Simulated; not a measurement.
Molecule: NO, net charge 0, doublet state. 
Structure (B3LYP-D3(BJ)/def2-TZVP minimum search):
```xyz
2

N      0.0000     0.0000    -0.6106
O      0.0000     0.0000     0.5343
```
Charge 0, spin multiplicity 2.

Basis-set convergence of Hartree-Fock and CCSD correlation energies (hartree) with the program. Cores are frozen in the correlated levels unless marked. UHF or UKS for open shells. No spin-orbit coupling. No relativistic terms.

```json
[
 {"basis": "aug-cc-pVDZ", "functions": "46", "E(HF)": "-129.27057", "E(corr, CCSD)": "-0.34049"},
 {"basis": "aug-cc-pVTZ", "functions": "92", "E(HF)": "-129.29919", "E(corr, CCSD)": "-0.40753"},
 {"basis": "aug-cc-pVQZ", "functions": "160", "E(HF)": "-129.30778", "E(corr, CCSD)": "-0.42964"}
]
```

Extrapolating the two largest sets (X = 3 and 4) as X^-3: E(corr) = (64·(-0.42964) - 27·(-0.40753))/37 = -0.4458 Eh, an estimate of the basis-set limit. The largest set recovers 96.4 % of it, the smallest 76.4 %.
